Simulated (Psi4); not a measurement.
# NSF3 (thiazyl trifluoride) at B3LYP/def2-SVPD

Aim: the energy change on altering one bond length of NSF3 (thiazyl trifluoride) at B3LYP/def2-SVPD, from 2 runs. 

The calculation is run with Psi4 1.11.

3 further runs of the same task are left out: 1 that didn't finish, 2 set aside as unsound or not needed.

### Step 1. The structure to begin with

The species is NSF3 (5 atoms), meant as a singlet with charge 0. As SMILES, `N#S(F)(F)F`. The coordinates come from a PBE0-D4/def2-TZVP relaxation.

Bond lengths: N1–S2 1.409 Å, S2–F3 1.555 Å, S2–F4 1.555 Å, S2–F5 1.555 Å. Angles: N1–S2–F3 122.6°, N1–S2–F4 122.6°, N1–S2–F5 122.6°, F3–S2–F4 93.7°, F3–S2–F5 93.7°, F4–S2–F5 93.7°.

### Step 2. Energy and forces at B3LYP/def2-SVPD

Contents of calc.dat:

```
memory 1600 MB

molecule {
  N     -0.349630    -0.004150     1.591380
  S     -0.047340    -0.000560     0.215490
  F      1.023370    -0.939300    -0.408980
  F     -1.108620    -0.317610    -0.875740
  F      0.482210     1.261610    -0.522150
  units angstrom
  symmetry c1
  no_reorient
  no_com
}

set {
  basis def2-SVPD
  reference rks
  puream true
  e_convergence 1e-09
  d_convergence 1e-08
  scf_type pk
  dft_radial_points 99
  dft_spherical_points 590
}

e_tot, wfn = gradient('b3lyp', return_wfn=True)
```

Started as:

```bash
psi4 -i calc.dat -o calc.out -n 1
```

calc.out:

```text
[...]
  Running in c1 symmetry.
[...]
  Nuclear repulsion =  284.226728899419868
[...]
  Multiplicity = 1
[...]
  Nalpha       = 25
  Nbeta        = 25
[...]
    Number of basis functions: 116
[...]
   @RKS iter   1:  -751.57146131238358    7.95889e-01   8.25195e-03 ADIIS/DIIS
[...]
   @RKS iter  12:  -751.95014528634078   -5.68434e-13   1.86511e-09 DIIS
[...]
    Orbital Energies [Eh]
    ---------------------
    Doubly Occupied:
       1A    -89.187626     2A    -24.798050     3A    -24.797962
       4A    -24.797959     5A    -14.370041     6A     -8.242955
       7A     -6.211099     8A     -6.211099     9A     -6.209680
      10A     -1.375640    11A     -1.282158    12A     -1.282156
      13A     -0.989361    14A     -0.758169    15A     -0.660903
      16A     -0.660903    17A     -0.575685    18A     -0.556172
      19A     -0.556170    20A     -0.509154    21A     -0.509153
      22A     -0.493638    23A     -0.413496    24A     -0.353247
      25A     -0.353246
[...]
  @RKS Final Energy:  -751.95014528634078
   => Energetics <=
    Nuclear Repulsion Energy =            284.2267288994198680
    One-Electron Energy =               -1603.1323554766372581
    Two-Electron Energy =                 618.6051052245617257
    DFT Exchange-Correlation Energy =     -51.6496239336851346
    Empirical Dispersion Energy =           0.0000000000000000
    VV10 Nonlocal Energy =                  0.0000000000000000
    Total Energy =                       -751.9501452863407849
[...]
 Multipole Moments:
 ------------------------------------------------------------------------------------
     Multipole            Electronic (a.u.)      Nuclear  (a.u.)        Total (a.u.)
 ------------------------------------------------------------------------------------
 L = 1.  Multiply by 2.5417464519 to convert [e a0] to [Debye]
 Dipole X            :         -0.5355595            0.6950224            0.1594629
 Dipole Y            :         -0.0062000            0.0081069            0.0019069
 Dipole Z            :          2.4382744           -3.1640251           -0.7257507
 Magnitude           :                                                    0.7430654
[...]
  -Total Gradient:
     Atom            X                  Y                   Z
    ------   -----------------  -----------------  -----------------
       1        0.007515289068     0.000088092242    -0.034213426130
       2        0.007315708193     0.000088275991    -0.033283580257
       3       -0.028330288979     0.024646155666     0.017441634191
       4        0.027663304264     0.008331763575     0.029685095749
       5       -0.014135309648    -0.033155917283     0.020415190323
[...]
```

It took 23 s on 1 thread of AMD EPYC 9B14 (Zen 4), shared host; peak memory 0.67 GiB.

### Step 3. The distorted shape: the energy at B3LYP/def2-SVPD

Contents of job.json:

```json
{
 "schema_name": "qcschema_input",
 "schema_version": 1,
 "molecule": {
  "schema_name": "qcschema_molecule",
  "schema_version": 2,
  "symbols": ["N", "S", "F", "F", "F"],
  "geometry": [-1.86154653, -2.87001966, 4.67999179, -1.29030122, -2.86323555, 2.07993651, 0.73304744, -4.63719705, 0.89985923, -3.29582976, -3.46237321, 0.01781067, 0.91124483, 2.38409738, -0.9867205],
  "molecular_charge": 0,
  "molecular_multiplicity": 1,
  "fix_symmetry": "c1"
 },
 "driver": "energy",
 "model": {
  "method": "b3lyp",
  "basis": "def2-SVPD"
 },
 "keywords": {
  "reference": "rks",
  "puream": true,
  "e_convergence": 1e-09,
  "d_convergence": 1e-08,
  "scf_type": "pk",
  "dft_radial_points": 99,
  "dft_spherical_points": 590,
  "scf_properties": ["QUADRUPOLE", "MAYER_INDICES", "LOWDIN_CHARGES"]
 }
}
```

Started as:

```bash
psi4 --qcschema job.json -n 1 --memory 1600MB
```

stdout:

```text
[...]
  Running in c1 symmetry.
[...]
  Nuclear repulsion =  236.845827002925745
[...]
  Multiplicity = 1
[...]
  Nalpha       = 25
  Nbeta        = 25
[...]
    Number of basis functions: 116
[...]
   @RKS iter   1:  -751.23837160856681    5.74440e-01   8.99451e-03 ADIIS/DIIS
[...]
   @RKS iter  24:  -751.79767615840649   -3.21734e-11   4.05721e-09 DIIS
[...]
    Orbital Energies [Eh]
    ---------------------
    Doubly Occupied:
       1A    -89.183359     2A    -24.847178     3A    -24.847166
       4A    -24.643478     5A    -14.466049     6A     -8.251678
       7A     -6.219884     8A     -6.219858     9A     -6.214913
      10A     -1.389457    11A     -1.324020    12A     -1.065513
      13A     -1.039760    14A     -0.785818    15A     -0.689199
      16A     -0.642076    17A     -0.608162    18A     -0.569033
      19A     -0.547486    20A     -0.512871    21A     -0.459498
      22A     -0.425741    23A     -0.340159    24A     -0.340125
      25A     -0.334977
[...]
  @RKS Final Energy:  -751.79767615840649
   => Energetics <=
    Nuclear Repulsion Energy =            236.8458270029257449
    One-Electron Energy =               -1508.5490249220488295
    Two-Electron Energy =                 571.3883231124264057
    DFT Exchange-Correlation Energy =     -51.4828013517097816
    Empirical Dispersion Energy =           0.0000000000000000
    VV10 Nonlocal Energy =                  0.0000000000000000
    Total Energy =                       -751.7976761584064889
[...]
 Multipole Moments:
 ------------------------------------------------------------------------------------
     Multipole            Electronic (a.u.)      Nuclear  (a.u.)        Total (a.u.)
 ------------------------------------------------------------------------------------
 L = 1.  Multiply by 2.5417464519 to convert [e a0] to [Debye]
 Dipole X            :         -0.1071193           -0.6142562           -0.7213755
 Dipole Y            :         -1.3221496           -0.6485826           -1.9707321
 Dipole Z            :         -1.2716701            1.9417754            0.6701053
 Magnitude           :                                                    2.2030000
 L = 2.  Multiply by 1.3450342976 to convert [e a0^2] to [Debye ang]
 Quadrupole XX       :       -139.2883255          113.8534184          -25.4349071
 Quadrupole XY       :        -77.1611151           74.2655217           -2.8955934
[...]
```

The result, in JSON:

```text
{
 "driver": "energy",
 "model": {
  "method": "b3lyp",
  "basis": "def2-SVPD"
 },
 "success": true,
 "return_result": -751.7976761584065,
 "properties": {
  "calcinfo_nbasis": 116,
  "calcinfo_nmo": 116,
  "calcinfo_nalpha": 25,
  "calcinfo_nbeta": 25,
  "calcinfo_natom": 5,
  "nuclear_repulsion_energy": 236.84582700292574,
  "return_energy": -751.7976761584065,
  "scf_one_electron_energy": -1508.5490249220488,
  "scf_two_electron_energy": 571.3883231124264,
  "scf_xc_energy": -51.48280135170978,
  "scf_dipole_moment": [-0.7213755137407487, -1.9707321499794421, 0.6701052846940718],
  "scf_total_energy": -751.7976761584065,
  "scf_iterations": 24
 }
}
```

Wall time 26 s (1 thread of AMD EPYC 9B14 (Zen 4), shared host); peak memory 0.68 GiB.

### Step 4. Results

Level: B3LYP/def2-SVPD.

| quantity | value |
| --- | --- |
| first shape: total energy | -751.95015 Eh |
| first shape: dipole moment | 1.89 D |
| first shape: HOMO energy | -9.61 eV |
| first shape: LUMO energy | -1.88 eV |
| first shape: HOMO–LUMO gap | 7.73 eV |
| first shape: largest force on an atom | 2.130 eV/Å |
| distorted shape: total energy | -751.79768 Eh |
| distorted shape: dipole moment | 5.60 D |
| distorted shape: HOMO energy | -9.12 eV |
| distorted shape: LUMO energy | -7.75 eV |
| distorted shape: HOMO–LUMO gap | 1.37 eV |
| energy change with the S2–F5 bond stretched from 1.555 to 3.421 Å | 4.149 eV |

What this shows: One bond (distorted shape) is far stretched, which a spin-restricted single reference describes badly; a broken-symmetry solution may lie lower. With the S2–F5 bond stretched from 1.555 to 3.421 Å the energy rises by 4.15 eV (400 kJ/mol). The first shape isn't relaxed at this level, so the change isn't measured from a minimum. A restricted reference can't describe the breaking bond well at this length. The largest force (first shape) is 2.13 eV/Å: the shape isn't a stationary point for this species at this level.
